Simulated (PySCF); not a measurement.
1,2-Butadiene, 3-methyl-, C₅H₈, SMILES C=C=C(C)C, point group C2v.

Level: PBE0/pcSseg-1 in PySCF (density fitting, grid level 2); geometry and Hessian at that level, cubic constants and property derivatives from steps of ±0.6 along each species' dimensionless normal coordinates, second-order vibrational perturbation theory. The parent has the commonest isotopes.

Equilibrium geometry (Å):

```csv
atom,x,y,z
C1,-2.6347,1.5991,1.2891
C2,-1.9142,1.4351,0.2155
C3,-1.1916,1.2707,-0.8611
C4,0.1829,0.6631,-0.8026
C5,-1.6947,1.6805,-2.2180
H6,-2.5798,2.5166,1.8758
H7,-3.3181,0.8248,1.6390
H8,0.9298,1.3639,-1.1991
H9,0.4669,0.3976,0.2188
H10,0.2293,-0.2428,-1.4218
H11,-1.0214,2.4215,-2.6695
H12,-1.7235,0.8158,-2.8945
H13,-2.6976,2.1118,-2.1667
```

Problem. Give the equilibrium and ground-state rotational constants (MHz) of parent; ²H at 8.

Solution. 
```tsv
species	Ae	Be	Ce	A0	B0	C0	Δ0 (u Å²)	harmonic ZPE (cm⁻¹)
parent	8309.6	3637.4	2660.3	8239.5	3629.1	2646.3	-9.622	24645
²H at 8	7990	3529.6	2589.1	7924.7	3521	2575.4	-11.072	23955
```

Δ0 = Ic − Ia − Ib from the ground-state constants.

Problem. How is the parent's vibrational correction B0 − Be made up?

Solution. 
```json
{"axis": "a", "harmonic": "18.9", "Coriolis": "-18.4", "cubic": "-70.6", "total (MHz)": "-70.1"}
{"axis": "b", "harmonic": "5.48", "Coriolis": "-5.33", "cubic": "-8.5", "total (MHz)": "-8.35"}
{"axis": "c", "harmonic": "1.08", "Coriolis": "-2.08", "cubic": "-12.9", "total (MHz)": "-13.9"}
```

Problem. And its quartic centrifugal distortion constants from the harmonic force field?

Solution. Asymmetric top, A reduction, Ir representation: ΔJ = 0.451 kHz, ΔJK = 9.63 kHz, ΔK = -1.5 kHz, δJ = 0.147 kHz, δK = 5.61 kHz.

A mode lies under 250 cm⁻¹, where this perturbation treatment is rough. Internal rotors are held in one well.

The PySCF run behind this (13 atoms in its input) took 33 min on one thread of Arm Neoverse V2, with a peak memory of 0.63 GiB. The host was shared with other jobs, which can slow a run.
